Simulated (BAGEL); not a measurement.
# AlNH3 (SMILES [NH2][AlH]): ROHF/cc-pVTZ (density fitting with qzvpp-jkfit)

Aim: the energy change on altering one bond length of AlNH3 at ROHF/cc-pVTZ (density fitting with qzvpp-jkfit), from 2 runs. 

The results are computed with BAGEL 1.2.2.

## (1) Starting point

AlNH3: 5 atoms, total charge 0, spin state doublet. As SMILES, `[NH2][AlH]`. Geometry: relaxed at PBE0-D4/def2-TZVP. This is one conformer, not always the lowest.

Bond lengths: N1–Al2 1.774 Å, N1–H3 1.007 Å, N1–H4 1.009 Å, Al2–H5 1.604 Å. Angles: N1–Al2–H5 115.7°, Al2–N1–H3 125.4°, Al2–N1–H4 124.3°, H3–N1–H4 110.2°.

## (2) The energy at ROHF/cc-pVTZ (density fitting with qzvpp-jkfit)

Contents of input.json:

```json
{ "bagel" : [

{
  "title" : "molecule",
  "basis" : "cc-pvtz.json",
  "df_basis" : "qzvpp-jkfit",
  "angstrom" : true,
  "geometry" : [
    { "atom" : "N", "xyz" : [      -0.116600,      -0.660800,       0.175100 ] },
    { "atom" : "Al", "xyz" : [       0.836600,       0.833900,       0.120800 ] },
    { "atom" : "H", "xyz" : [       0.148500,      -1.505300,       0.655500 ] },
    { "atom" : "H", "xyz" : [      -1.010300,      -0.782800,      -0.277400 ] },
    { "atom" : "H", "xyz" : [       0.191800,       2.041400,      -0.715400 ] }
  ]
},

{ "title" : "rohf", "charge" : 0, "nopen" : 1 },

{ "title" : "print", "file" : "orbitals.molden", "orbitals" : true }

]}
```

The basis set cc-pVTZ is read from a file made from the Basis Set Exchange's data (not shown).

Run with:

```bash
$ BAGEL_NUM_THREADS=1 BAGEL input.json > input.out
```

Output:

```text
* using 1 threads per process

  ===============================================================
  ===============================================================

  *** Geometry ***

  { "atom" : "N", "xyz" : [     -0.220342,     -1.248731,      0.330891 ] },
  { "atom" : "Al", "xyz" : [      1.580945,      1.575843,      0.228279 ] },
  { "atom" : "H", "xyz" : [      0.280624,     -2.844605,      1.238715 ] },
  { "atom" : "H", "xyz" : [     -1.909190,     -1.479278,     -0.524210 ] },
  { "atom" : "H", "xyz" : [      0.362449,      3.857687,     -1.351910 ] },

  Number of auxiliary basis functions:      259

  Since a DF basis is specified, we compute 2- and 3-index integrals:
    o Being stored without compression. Storage requirement is 0.023 GB

  Number of basis functions:      106
  Number of electrons      :       23

    * METHOD: MOLECULE                             0.10

  *** Open-shell HF ***

  === Nuclear Repulsion ===
    46.2350920341

      * DIIS with orbital gradients will be used.

  === ROHF iteration (cc-pvtz.json) ===
      0       -297.88539552          0.05044480           0.06
      1       -298.02663752          0.03883950           0.06
      2       -298.09223556          0.02445432           0.06
      3       -298.14086679          0.00179419           0.06
      4       -298.14233637          0.00057483           0.06
      5       -298.14263916          0.00016784           0.06
      6       -298.14269526          0.00003472           0.06
      7       -298.14270919          0.00000946           0.06
      8       -298.14271103          0.00000381           0.06
      9       -298.14271131          0.00000136           0.06
     10       -298.14271134          0.00000066           0.06
     11       -298.14271133          0.00000022           0.06
     12       -298.14271133          0.00000006           0.06
     13       -298.14271133          0.00000002           0.06
     14       -298.14271133          0.00000001           0.06
    * SCF iteration converged.

    * S^2 (ROHF) is 0.7500

    * Permanent dipole moment:
           (    0.075634,     0.414470,    -0.120561) a.u.

    * METHOD: ROHF                                 0.98

    * METHOD: PRINT                                0.03

  ===============================================================
```

It took 1.3 s on 1 thread of Arm Neoverse V1, shared host.

## (3) The distorted shape

Contents of job.json:

```json
{ "bagel": [

{
  "title": "molecule",
  "basis": "cc-pvtz.json",
  "df_basis": "qzvpp-jkfit",
  "angstrom": true,
  "geometry": [
    { "atom": "N", "xyz": [       0.399227,      -1.626775,       0.844043 ] },
    { "atom": "Al", "xyz": [       1.352427,      -0.132075,       0.789743 ] },
    { "atom": "H", "xyz": [       0.664327,      -2.471275,       1.324443 ] },
    { "atom": "H", "xyz": [      -0.494473,      -1.748775,       0.391543 ] },
    { "atom": "H", "xyz": [       0.191800,       2.041400,      -0.715400 ] }
  ]
},

{
  "title": "rohf",
  "nopen": 1
},

{
  "title": "print",
  "file": "orbitals.molden",
  "orbitals": true
}

]}
```

The basis set cc-pVTZ is read from a file made from the Basis Set Exchange's data (not shown).

Run with:

```bash
$ BAGEL_NUM_THREADS=1 BAGEL job.json > job.out
```

Output:

```text
* using 1 threads per process

  ===============================================================
  ===============================================================

  *** Geometry ***

  { "atom" : "N", "xyz" : [      0.754430,     -3.074159,      1.595010 ] },
  { "atom" : "Al", "xyz" : [      2.555717,     -0.249586,      1.492398 ] },
  { "atom" : "H", "xyz" : [      1.255396,     -4.670033,      2.502835 ] },
  { "atom" : "H", "xyz" : [     -0.934419,     -3.304706,      0.739909 ] },
  { "atom" : "H", "xyz" : [      0.362449,      3.857687,     -1.351910 ] },

  Number of auxiliary basis functions:      259

  Since a DF basis is specified, we compute 2- and 3-index integrals:
    o Being stored without compression. Storage requirement is 0.023 GB

  Number of basis functions:      106
  Number of electrons      :       23

    * METHOD: MOLECULE                             0.09

  *** Open-shell HF ***

  === Nuclear Repulsion ===
    43.8913451790

      * DIIS with orbital gradients will be used.

  === ROHF iteration (cc-pvtz.json) ===
      0       -297.80725501          0.05044789           0.06
      1       -297.94237971          0.03921689           0.06
      2       -298.01037213          0.02512930           0.06
      3       -298.06476541          0.00222412           0.06
      4       -298.06973232          0.00141838           0.06
      5       -298.07271800          0.00047692           0.06
      6       -298.07363253          0.00008130           0.06
      7       -298.07388637          0.00003261           0.06
      8       -298.07386524          0.00001306           0.06
      9       -298.07385199          0.00000649           0.06
     10       -298.07385606          0.00000287           0.06
     11       -298.07385636          0.00000103           0.06
     12       -298.07385815          0.00000024           0.06
     13       -298.07385764          0.00000012           0.06
     14       -298.07385747          0.00000002           0.06
     15       -298.07385755          0.00000003           0.06
     16       -298.07385756          0.00000001           0.06
    * SCF iteration converged.

    * S^2 (ROHF) is 0.7500

    * Permanent dipole moment:
           (    0.357026,     0.528796,    -0.007914) a.u.

    * METHOD: ROHF                                 1.10

    * METHOD: PRINT                                0.03

  ===============================================================
```

Run time: 1.4 s. Hardware: 1 thread of Arm Neoverse V1, shared host.

## (4) What came out

Level: ROHF/cc-pVTZ (density fitting with qzvpp-jkfit).

| quantity | value |
| --- | --- |
| first shape: total energy | -298.14271 Eh |
| first shape: dipole moment | 1.11 D |
| first shape: ⟨S²⟩ | 0.750 |
| distorted shape: total energy | -298.07386 Eh |
| distorted shape: dipole moment | 1.62 D |
| distorted shape: ⟨S²⟩ | 0.750 |
| energy change with the Al2–H5 bond stretched from 1.604 to 2.887 Å | 1.874 eV |

In words: With the Al2–H5 bond stretched from 1.604 to 2.887 Å the energy rises by 1.87 eV (181 kJ/mol). The first shape isn't relaxed at this level, so the change isn't measured from a minimum.
